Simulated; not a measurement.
Born–Oppenheimer molecular dynamics of C2H3ClO (7 atoms, charge 0, multiplicity 1). It starts at the highest image of a converged band. Of that band: Neighbouring images differ by up to 1.6 eV, so the band resolves the path poorly. A vibrational analysis at the climbing image gives one clearly imaginary mode, 1263i cm⁻¹: a first-order saddle point.

Method: RKS PBE0-D4/def2-SVP.

```yaml
ensemble: NVE (velocity Verlet)
time_step: 0.5 fs
steps_asked: 200
starting_velocities_drawn_for: 100 K
seed: 5326
```

First frame:

```xyz
7
Properties=species:S:1:pos:R:3
Cl -2.042 0.672 0.204
C -0.442 0.665 -0.428
C 0.549 -0.066 0.401
O 0.214 -1.007 -0.606
H -0.032 -0.208 -1.391
H 0.224 -0.409 1.392
H 1.591 0.286 0.382
```

Question: What does the run give?

Answer: The run went to its last step.

* steps done: 200
* time covered: 100 fs
* mean temperature over the second half: 2282 K
* spread of the potential energy over the second half: 49.8 meV per atom
* mean potential energy of the second half above the start: -201.7 meV per atom

The conserved energy stayed within 0.95 meV per atom of its start (net change -0.44 meV per atom), so the integration is sound. The kinetic energy rose, since the run started high on the potential surface and went downhill. A run of 0.1 ps of so small a system gives no equilibrium averages. The orbitals stay closed-shell, which can raise the energy where a bond breaks towards radicals; this wasn't checked here.

Question: What happens to the structure?

Answer: Between its relaxed ends the band would form O4–H5 and break C2–O4, C2–H5. These pairs go: O4–H5 1.15 → 2.04 Å, C2–O4 1.80 → 1.45 Å, C2–H5 1.36 → 1.14 Å. In the last frame they stand as before the step (other bonds may differ from the relaxed reactants and products). It ends as one piece, C2H3ClO. Pairs count as bonded within 1.25 times the sum of covalent radii (0.12 Å more for H–H). The details hang on the random start.

Question: How do temperature and energy run in time?

Answer: 
```json
{"time (fs)": "0", "T (K)": "100", "potential energy less start (eV)": "0.000", "conserved less start (meV/atom)": "0.00"}
{"time (fs)": "5", "T (K)": "70", "potential energy less start (eV)": "0.019", "conserved less start (meV/atom)": "0.01"}
{"time (fs)": "10", "T (K)": "52", "potential energy less start (eV)": "0.031", "conserved less start (meV/atom)": "0.01"}
{"time (fs)": "15", "T (K)": "121", "potential energy less start (eV)": "-0.013", "conserved less start (meV/atom)": "0.05"}
{"time (fs)": "20", "T (K)": "1075", "potential energy less start (eV)": "-0.629", "conserved less start (meV/atom)": "0.14"}
{"time (fs)": "25", "T (K)": "3121", "potential energy less start (eV)": "-1.957", "conserved less start (meV/atom)": "-0.62"}
{"time (fs)": "30", "T (K)": "2272", "potential energy less start (eV)": "-1.404", "conserved less start (meV/atom)": "-0.05"}
{"time (fs)": "35", "T (K)": "2148", "potential energy less start (eV)": "-1.323", "conserved less start (meV/atom)": "0.13"}
{"time (fs)": "40", "T (K)": "1659", "potential energy less start (eV)": "-1.007", "conserved less start (meV/atom)": "0.02"}
{"time (fs)": "45", "T (K)": "3234", "potential energy less start (eV)": "-2.029", "conserved less start (meV/atom)": "-0.49"}
{"time (fs)": "50", "T (K)": "2674", "potential energy less start (eV)": "-1.665", "conserved less start (meV/atom)": "-0.19"}
{"time (fs)": "55", "T (K)": "1646", "potential energy less start (eV)": "-1.001", "conserved less start (meV/atom)": "-0.34"}
{"time (fs)": "60", "T (K)": "2743", "potential energy less start (eV)": "-1.714", "conserved less start (meV/atom)": "-0.83"}
{"time (fs)": "65", "T (K)": "2218", "potential energy less start (eV)": "-1.370", "conserved less start (meV/atom)": "-0.09"}
{"time (fs)": "70", "T (K)": "2017", "potential energy less start (eV)": "-1.237", "conserved less start (meV/atom)": "0.23"}
{"time (fs)": "75", "T (K)": "1765", "potential energy less start (eV)": "-1.076", "conserved less start (meV/atom)": "-0.02"}
{"time (fs)": "80", "T (K)": "3108", "potential energy less start (eV)": "-1.947", "conserved less start (meV/atom)": "-0.51"}
{"time (fs)": "85", "T (K)": "1853", "potential energy less start (eV)": "-1.132", "conserved less start (meV/atom)": "0.03"}
{"time (fs)": "90", "T (K)": "1848", "potential energy less start (eV)": "-1.129", "conserved less start (meV/atom)": "0.15"}
{"time (fs)": "95", "T (K)": "3222", "potential energy less start (eV)": "-2.021", "conserved less start (meV/atom)": "-0.41"}
{"time (fs)": "100", "T (K)": "2210", "potential energy less start (eV)": "-1.367", "conserved less start (meV/atom)": "-0.44"}
```

Time of the run: 8.3 min on 1 thread of Arm Neoverse V1, on a shared host, peak memory 0.14 GiB.
